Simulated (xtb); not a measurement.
# GFN1-xTB run of C4H7Cl (3-chloro-1-butene)


The results are computed with xtb 6.7.1.

7 further runs of the same task are left out: 7 set aside as unsound or not needed.

### 1 The structure to begin with

C4H7Cl has 12 atoms, charge 0, and is taken as a singlet. SMILES: `C=CC(C)Cl`.

Bond lengths: C1–C2 1.320 Å, C2–C3 1.491 Å, C3–C4 1.519 Å, C3–Cl5 1.809 Å, C1–H6 1.184 Å, C1–H7 1.078 Å, C2–H8 1.081 Å, C3–H9 1.093 Å, C4–H10 1.089 Å, C4–H11 1.087 Å, C4–H12 1.087 Å. Some angles: C1–C2–C3 123.9°, C2–C3–C4 112.6°, C2–C3–Cl5 107.6°, C4–C3–Cl5 108.8°, C1–C2–H8 121.0°, C3–C2–H8 115.1°, C2–C1–H6 121.8°, C2–C1–H7 121.8°, C2–C3–H9 111.0°, C4–C3–H9 111.0°.

### 2 Energy and forces at GFN1-xTB

File xtb.inp:

```
$chrg 0
$spin 0
$end
```

File struc.xyz:

```xyz
12
C4H7Cl
C      0.41536    -0.58081     1.79841
C      0.10258    -0.67934     0.51947
C     -0.59960     0.38711    -0.24977
C      0.14261     0.77809    -1.51582
Cl    -2.23079    -0.24922    -0.70364
H      0.97235    -1.45279     2.37376
H      0.18085     0.29930     2.37450
H      0.33753    -1.57201    -0.04371
H     -0.79173     1.26062     0.37803
H      1.11278     1.19342    -1.24804
H      0.29652    -0.09120    -2.15065
H     -0.41829     1.52358    -2.07363
```

Run with:

```console
$ xtb struc.xyz --dipole --input xtb.inp --grad --gfn 1 > out.txt
```

The program printed:

```text
* xtb version 6.7.1
[...]
          :  # basis functions                  40          :
[...]
          :  # electrons                        30          :
[...]
          :  Hamiltonian                  GFN1-xTB          :
[...]
          :  net charge                          0          :
          :  unpaired electrons                  0          :
[...]
   *** convergence criteria satisfied after 9 iterations ***
[...]
         ::                     SUMMARY                     ::
         :::::::::::::::::::::::::::::::::::::::::::::::::::::
         :: total energy             -16.450462957818 Eh    ::
         :: gradient norm              0.069468131348 Eh/a0 ::
         :: HOMO-LUMO gap              5.039594766771 eV    ::
         ::.................................................::
         :: SCC energy               -16.641399629619 Eh    ::
         :: -> electrostatic           0.003771252788 Eh    ::
         :: repulsion energy           0.195241526221 Eh    ::
         :: dispersion energy         -0.004304854420 Eh    ::
         :: halogen bond corr.         0.000000000000 Eh    ::
         :: add. restraining           0.000000000000 Eh    ::
         :: total charge               0.000000000000 e     ::
         :::::::::::::::::::::::::::::::::::::::::::::::::::::
[...]
        15        2.0000           -0.4473215             -12.1722 (HOMO)
        16                         -0.2621198              -7.1326 (LUMO)
[...]
     #   Z sym  total        # sym  WBO       # sym  WBO       # sym  WBO
 ---------------------------------------------------------------------------
     1   6 C    3.995 --     2 C    1.974     7 H    0.980     6 H    0.972
     2   6 C    3.994 --     1 C    1.974     3 C    1.028     8 H    0.971
     3   6 C    3.943 --     2 C    1.028     4 C    1.013     9 H    0.980
                             5 Cl   0.896
     4   6 C    3.995 --     3 C    1.013    11 H    0.986    12 H    0.985
                            10 H    0.980
     5  17 Cl   1.000 --     3 C    0.896
     6   1 H    1.004 --     1 C    0.972
     7   1 H    1.005 --     1 C    0.980
     8   1 H    1.006 --     2 C    0.971
     9   1 H    1.015 --     3 C    0.980
    10   1 H    1.005 --     4 C    0.980
    11   1 H    1.007 --     4 C    0.986
[...]
          | TOTAL ENERGY              -16.450462957818 Eh   |
          | GRADIENT NORM               0.069468131348 Eh/α |
          | HOMO-LUMO GAP               5.039594766771 eV   |
           -------------------------------------------------
[...]
```

Standard error:

```text
normal termination of xtb
```

It took 0.043 s on 1 thread of Intel Xeon Platinum 8488C (Sapphire Rapids), shared host.

### 3 Energy and forces at GFN1-xTB (ddCOSMO acetone)

File .CHRG:

```
0
```

File .UHF:

```
0
```

Changes to struc.xyz since step 2:

```diff
@@ -1,3 +1,3 @@
 12
-C4H7Cl
+
 C      0.41536    -0.58081     1.79841
```

Run with:

```console
$ xtb struc.xyz --cosmo acetone --dipole --gfn 1 --grad --parallel 1 | tee out.txt
```

The program printed, cut to the lines that bear on the results:

```text
* xtb version 6.7.1
[...]
      * Solvation model:               COSMO
        Solvent                        acetone
[...]
        Solvent mass                       5.8080E+01 g/mol
[...]
          :  # basis functions                  40          :
[...]
          :  # electrons                        30          :
[...]
          :  Hamiltonian                  GFN1-xTB          :
[...]
          :  net charge                          0          :
          :  unpaired electrons                  0          :
[...]
   *** convergence criteria satisfied after 10 iterations ***
[...]
         ::                     SUMMARY                     ::
         :::::::::::::::::::::::::::::::::::::::::::::::::::::
         :: total energy             -16.463971550449 Eh    ::
         :: total w/o Gsasa/hb       -16.452291276335 Eh    ::
         :: gradient norm              0.069393329103 Eh/a0 ::
         :: HOMO-LUMO gap              5.120613016172 eV    ::
         ::.................................................::
         :: SCC energy               -16.654908222251 Eh    ::
         :: -> electrostatic           0.005048819751 Eh    ::
         :: -> Gsolv                  -0.013967647369 Eh    ::
         ::    -> Gelec               -0.002287373254 Eh    ::
         ::    -> Gsasa               -0.011680274115 Eh    ::
         ::    -> Ghb                  0.000000000000 Eh    ::
         ::    -> Gshift               0.000000000000 Eh    ::
         :: repulsion energy           0.195241526221 Eh    ::
         :: dispersion energy         -0.004304854420 Eh    ::
         :: halogen bond corr.         0.000000000000 Eh    ::
[...]
        15        2.0000           -0.4492669             -12.2252 (HOMO)
        16                         -0.2610879              -7.1046 (LUMO)
[...]
          | TOTAL ENERGY              -16.463971550449 Eh   |
          | GRADIENT NORM               0.069393329103 Eh/α |
          | HOMO-LUMO GAP               5.120613016172 eV   |
           -------------------------------------------------
[...]
```

Standard error:

```text
normal termination of xtb
```

Wall time 0.14 s (1 thread of Intel Xeon Platinum 8488C (Sapphire Rapids), shared host).

### 4 Summary of results

Level: GFN1-xTB.

| quantity | value |
| --- | --- |
| gas phase: total energy | -16.45046 Eh |
| gas phase: dipole moment | 2.10 D |
| gas phase: HOMO energy | -12.17 eV |
| gas phase: LUMO energy | -7.13 eV |
| gas phase: HOMO–LUMO gap | 5.04 eV |
| gas phase: dispersion energy | -11.30 kJ/mol |
| gas phase: largest force on an atom | 2.580 eV/Å |
| ddCOSMO, acetone: total energy | -16.46397 Eh |
| ddCOSMO, acetone: dipole moment | 2.51 D |
| ddCOSMO, acetone: HOMO energy | -12.23 eV |
| ddCOSMO, acetone: LUMO energy | -7.10 eV |
| ddCOSMO, acetone: HOMO–LUMO gap | 5.12 eV |
| ddCOSMO, acetone: dispersion energy | -11.30 kJ/mol |
| ddCOSMO, acetone: solvent term in the energy | -36.7 kJ/mol |
| ddCOSMO, acetone: largest force on an atom | 2.587 eV/Å |
| energy change from gas to solvent at fixed shape | -0.368 eV |

What this shows: The solvent model (ddCOSMO, acetone) lowers the energy by 0.37 eV (−8.5 kcal/mol) at the same shape. Mulliken charges (gas phase) run from -0.17 on Cl5 to +0.11 on C3. Mulliken charges (ddCOSMO, acetone) run from -0.21 on Cl5 to +0.12 on C3.
